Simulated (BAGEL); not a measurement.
# triplet O3 at 6 levels

Wanted: a comparison of 6 runs (UHF/STO-3G, UHF/3-21G, ROHF/6-31G*, UHF/6-31G*, ROHF/def2-TZVPP, UHF/def2-TZVPP) of triplet O3. 

The calculation is run with BAGEL 1.2.2.

9 further runs of the same task are left out: 3 that didn't finish, 6 set aside as unsound or not needed.

### Step 1. The molecule

O3 has 3 atoms, charge 0, and is taken as a triplet. SMILES of the parent species: `O=[O+][O-]`. Geometry: relaxed at PBE0-D4/def2-TZVP. That shape belongs to the parent species and isn't relaxed for this state.

Bond lengths: O1–O2 1.238 Å, O2–O3 1.238 Å. Angles: O1–O2–O3 118.4°.

### Step 2. The energy at UHF/STO-3G (density fitting with qzvpp-jkfit) (run 1)

The input, calc.json:

```json
{ "bagel" : [

{
  "title" : "molecule",
  "basis" : "sto-3g",
  "df_basis" : "qzvpp-jkfit",
  "angstrom" : true,
  "geometry" : [
    { "atom" : "O", "xyz" : [       0.848700,      -0.535900,       0.409500 ] },
    { "atom" : "O", "xyz" : [      -0.228900,      -0.317600,      -0.159400 ] },
    { "atom" : "O", "xyz" : [      -0.619800,       0.853500,      -0.250100 ] }
  ]
},

{ "title" : "uhf", "nopen" : 2 },

{ "title" : "print", "file" : "orbitals.molden", "orbitals" : true }

]}
```

Launch:

```console
$ BAGEL_NUM_THREADS=1 BAGEL calc.json > calc.out
```

Output:

```text
* using 1 threads per process

  ===============================================================
  ===============================================================

  *** Geometry ***

  { "atom" : "O", "xyz" : [      1.603811,     -1.012704,      0.773843 ] },
  { "atom" : "O", "xyz" : [     -0.432558,     -0.600177,     -0.301222 ] },
  { "atom" : "O", "xyz" : [     -1.171252,      1.612881,     -0.472621 ] },

  Number of auxiliary basis functions:      231

  Since a DF basis is specified, we compute 2- and 3-index integrals:
    o Being stored without compression. Storage requirement is 0.000 GB

  Number of basis functions:       15
  Number of electrons      :       24

    * METHOD: MOLECULE                             0.06

  *** Open-shell HF ***

  === Nuclear Repulsion ===
    70.6416483284

      * DIIS with orbital gradients will be used.

  === UHF iteration (sto-3g) ===
      0       -221.16045893          0.08717104           0.00
      1       -221.25457878          0.03776929           0.00
      2       -221.27100966          0.01679214           0.00
      3       -221.27493052          0.00155621           0.00
      4       -221.27543508          0.00083508           0.00
      5       -221.27553808          0.00021932           0.00
      6       -221.27554397          0.00008360           0.00
      7       -221.27554509          0.00002480           0.00
      8       -221.27554517          0.00001276           0.00
      9       -221.27554519          0.00001161           0.00
     10       -221.27554520          0.00001360           0.00
     11       -221.27554518          0.00000805           0.00
     12       -221.27554517          0.00000249           0.00
     13       -221.27554517          0.00000131           0.01
     14       -221.27554517          0.00000065           0.00
     15       -221.27554517          0.00000040           0.00
     16       -221.27554517          0.00000029           0.00
     17       -221.27554517          0.00000029           0.00
     18       -221.27554517          0.00000031           0.00
     19       -221.27554517          0.00000022           0.00
     20       -221.27554517          0.00000016           0.00
     21       -221.27554517          0.00000011           0.00
     22       -221.27554517          0.00000005           0.00
     23       -221.27554517          0.00000003           0.00
     24       -221.27554517          0.00000001           0.00
     25       -221.27554517          0.00000001           0.00
    * SCF iteration converged.

    * S^2 (UHF) is 2.0355

    * Permanent dipole moment:
           (    0.092146,     0.127819,     0.064164) a.u.

    * METHOD: UHF                                  0.15

    * METHOD: PRINT                                0.00

  ===============================================================
```

Wall time 0.59 s (1 thread of Intel Xeon Platinum 8488C (Sapphire Rapids), shared host); peak memory 0.079 GiB.

### Step 3. The energy at UHF/3-21G (density fitting with qzvpp-jkfit) (run 2)

The input, input.json:

```json
{ "bagel": [

{
  "title": "molecule",
  "basis": "3-21g",
  "df_basis": "qzvpp-jkfit",
  "angstrom": "true",
  "geometry": [
    { "atom": "O", "xyz": [       0.848700,      -0.535900,       0.409500 ] },
    { "atom": "O", "xyz": [      -0.228900,      -0.317600,      -0.159400 ] },
    { "atom": "O", "xyz": [      -0.619800,       0.853500,      -0.250100 ] }
  ]
},

{ "title": "uhf", "charge": 0, "nopen": 2 },

{ "title": "print", "file": "orbitals.molden", "orbitals": "true" }

]}
```

Launch:

```console
$ BAGEL_NUM_THREADS=1 BAGEL input.json > input.out
```

Output:

```text
* using 1 threads per process

  ===============================================================
  ===============================================================

  *** Geometry ***

  { "atom" : "O", "xyz" : [      1.603811,     -1.012704,      0.773843 ] },
  { "atom" : "O", "xyz" : [     -0.432558,     -0.600177,     -0.301222 ] },
  { "atom" : "O", "xyz" : [     -1.171252,      1.612881,     -0.472621 ] },

  Number of auxiliary basis functions:      231

  Since a DF basis is specified, we compute 2- and 3-index integrals:
    o Being stored without compression. Storage requirement is 0.001 GB

  Number of basis functions:       27
  Number of electrons      :       24

    * METHOD: MOLECULE                             0.05

  *** Open-shell HF ***

  === Nuclear Repulsion ===
    70.6416483284

      * DIIS with orbital gradients will be used.

  === UHF iteration (3-21g) ===
      0       -222.85615236          0.08442287           0.01
      1       -222.91166386          0.06804513           0.01
      2       -222.93366692          0.05608103           0.01
      3       -222.96867713          0.00227466           0.01
      4       -222.96964307          0.00129535           0.01
      5       -222.96996782          0.00053830           0.01
      6       -222.97004298          0.00020584           0.01
      7       -222.97005624          0.00008813           0.01
      8       -222.97005846          0.00002707           0.01
      9       -222.97005865          0.00001674           0.01
[... 19 lines of this table left out ...]
     29       -222.97005870          0.00000005           0.01
     30       -222.97005870          0.00000003           0.01
     31       -222.97005870          0.00000001           0.01
     32       -222.97005870          0.00000001           0.01
    * SCF iteration converged.

    * S^2 (UHF) is 2.0537

    * Permanent dipole moment:
           (    0.107590,     0.149228,     0.074917) a.u.

    * METHOD: UHF                                  0.26

    * METHOD: PRINT                                0.00

  ===============================================================
```

Wall time 0.71 s (1 thread of Intel Xeon Platinum 8488C (Sapphire Rapids), shared host); peak memory 0.079 GiB.

Runs 3 to 4 aren't shown in full; the table further down has their settings and results.

### Step 4. The energy at ROHF/def2-TZVPP (density fitting with qzvpp-jkfit) (run 5)

The input, input.json:

```json
{ "bagel" : [

{
  "title" : "molecule",
  "basis" : "tzvpp",
  "df_basis" : "qzvpp-jkfit",
  "angstrom" : true,
  "geometry" : [
    { "atom" : "O", "xyz" : [    0.848700,   -0.535900,    0.409500 ] },
    { "atom" : "O", "xyz" : [   -0.228900,   -0.317600,   -0.159400 ] },
    { "atom" : "O", "xyz" : [   -0.619800,    0.853500,   -0.250100 ] }
  ]
},
{
  "title" : "rohf",
  "nopen" : 2
},
{
  "title" : "print",
  "file" : "orbitals.molden",
  "orbitals" : true
}

]}
```

Launch:

```console
$ BAGEL_NUM_THREADS=1 BAGEL input.json > input.out
```

Output:

```text
* using 1 threads per process

  ===============================================================
  ===============================================================

  *** Geometry ***

  { "atom" : "O", "xyz" : [      1.603811,     -1.012704,      0.773843 ] },
  { "atom" : "O", "xyz" : [     -0.432558,     -0.600177,     -0.301222 ] },
  { "atom" : "O", "xyz" : [     -1.171252,      1.612881,     -0.472621 ] },

  Number of auxiliary basis functions:      231

  Since a DF basis is specified, we compute 2- and 3-index integrals:
    o Being stored without compression. Storage requirement is 0.016 GB

  Number of basis functions:       93
  Number of electrons      :       24

    * METHOD: MOLECULE                             0.10

  *** Open-shell HF ***

  === Nuclear Repulsion ===
    70.6416483284

      * DIIS with orbital gradients will be used.

  === ROHF iteration (tzvpp) ===
      0       -224.23351518          0.03182179           0.06
      1       -224.27525020          0.02438862           0.07
      2       -224.28206937          0.02305515           0.07
      3       -224.31764682          0.00111167           0.07
      4       -224.31769774          0.00070023           0.07
      5       -224.31793169          0.00038907           0.06
      6       -224.31805635          0.00014097           0.07
      7       -224.31810536          0.00006187           0.07
      8       -224.31811908          0.00002051           0.07
      9       -224.31813287          0.00000763           0.06
     10       -224.31813664          0.00000660           0.07
     11       -224.31813789          0.00000426           0.07
     12       -224.31813779          0.00000576           0.07
     13       -224.31813786          0.00000505           0.07
     14       -224.31813776          0.00000313           0.07
     15       -224.31813782          0.00000180           0.07
     16       -224.31813794          0.00000050           0.07
     17       -224.31813788          0.00000025           0.06
     18       -224.31813787          0.00000017           0.06
     19       -224.31813786          0.00000014           0.06
     20       -224.31813786          0.00000014           0.07
     21       -224.31813786          0.00000014           0.07
     22       -224.31813786          0.00000012           0.07
     23       -224.31813786          0.00000010           0.06
     24       -224.31813786          0.00000007           0.06
     25       -224.31813786          0.00000003           0.07
     26       -224.31813786          0.00000002           0.06
     27       -224.31813786          0.00000001           0.05
    * SCF iteration converged.

    * S^2 (ROHF) is 2.0000

    * Permanent dipole moment:
           (    0.148038,     0.205347,     0.103084) a.u.

    * METHOD: ROHF                                 1.92

    * METHOD: PRINT                                0.02

  ===============================================================
```

Run time: 2.4 s. Hardware: 1 thread of Intel Xeon Platinum 8488C (Sapphire Rapids), shared host; peak memory 0.079 GiB.

### Step 5. The energy at UHF/def2-TZVPP (density fitting with qzvpp-jkfit) (run 6)

The input, input.json:

```json
{ "bagel" : [

{
  "title" : "molecule",
  "basis" : "tzvpp",
  "df_basis" : "qzvpp-jkfit",
  "angstrom" : true,
  "geometry" : [
    { "atom" : "O", "xyz" : [       0.848700,      -0.535900,       0.409500 ] },
    { "atom" : "O", "xyz" : [      -0.228900,      -0.317600,      -0.159400 ] },
    { "atom" : "O", "xyz" : [      -0.619800,       0.853500,      -0.250100 ] }
  ]
},

{ "title" : "uhf", "nopen" : 2 },

{ "title" : "print", "file" : "orbitals.molden", "orbitals" : true }

]}
```

Launch:

```console
$ BAGEL_NUM_THREADS=1 BAGEL input.json > input.out
```

Output:

```text
* using 1 threads per process

  ===============================================================
  ===============================================================

  *** Geometry ***

  { "atom" : "O", "xyz" : [      1.603811,     -1.012704,      0.773843 ] },
  { "atom" : "O", "xyz" : [     -0.432558,     -0.600177,     -0.301222 ] },
  { "atom" : "O", "xyz" : [     -1.171252,      1.612881,     -0.472621 ] },

  Number of auxiliary basis functions:      231

  Since a DF basis is specified, we compute 2- and 3-index integrals:
    o Being stored without compression. Storage requirement is 0.016 GB

  Number of basis functions:       93
  Number of electrons      :       24

    * METHOD: MOLECULE                             0.09

  *** Open-shell HF ***

  === Nuclear Repulsion ===
    70.6416483284

      * DIIS with orbital gradients will be used.

  === UHF iteration (tzvpp) ===
      0       -224.23351518          0.03182179           0.06
      1       -224.29651924          0.02389062           0.06
      2       -224.31206106          0.02123469           0.06
      3       -224.34204517          0.00105839           0.06
      4       -224.34329575          0.00058315           0.06
      5       -224.34377440          0.00034235           0.06
      6       -224.34396232          0.00013608           0.06
      7       -224.34398794          0.00006679           0.06
      8       -224.34399576          0.00002185           0.06
      9       -224.34399661          0.00000811           0.06
[... 18 lines of this table left out ...]
     28       -224.34399685          0.00000004           0.06
     29       -224.34399685          0.00000002           0.06
     30       -224.34399685          0.00000001           0.07
     31       -224.34399685          0.00000001           0.07
    * SCF iteration converged.

    * S^2 (UHF) is 2.0750

    * Permanent dipole moment:
           (    0.129818,     0.180061,     0.090395) a.u.

    * METHOD: UHF                                  2.06

    * METHOD: PRINT                                0.03

  ===============================================================
```

Wall time 2.6 s (1 thread of Intel Xeon Platinum 8488C (Sapphire Rapids), shared host); peak memory 0.079 GiB.

### Step 6. Overview of the runs

```
run                                                                level  energy (Eh)  dipole moment (D)   ⟨S²⟩  wall time
  1                        UHF/STO-3G (density fitting with qzvpp-jkfit)  -221.275545               0.43  2.035     0.59 s
  2                         UHF/3-21G (density fitting with qzvpp-jkfit)  -222.970059               0.50  2.054     0.71 s
  3  ROHF/6-31G* (density fitting with qzvpp-jkfit, spherical functions)  -224.210722               0.69  2.000      1.2 s
  4   UHF/6-31G* (density fitting with qzvpp-jkfit, spherical functions)  -224.234710               0.65  2.065      1.1 s
  5                   ROHF/def2-TZVPP (density fitting with qzvpp-jkfit)  -224.318138               0.69  2.000      2.4 s
  6                    UHF/def2-TZVPP (density fitting with qzvpp-jkfit)  -224.343997               0.61  2.075      2.6 s
```

### Step 7. Outcome

```
            quantity          value
 run 6: total energy  -224.34400 Eh
run 6: dipole moment         0.61 D
         run 6: ⟨S²⟩          2.075
```

The dipole moment (its size) runs from 0.43 D (UHF/STO-3G) to 0.69 D (ROHF/def2-TZVPP). The two ends differ in method and basis. In run 1 the basis is minimal, so the values are rough. All runs together took 8.6 s, the longest 2.6 s.
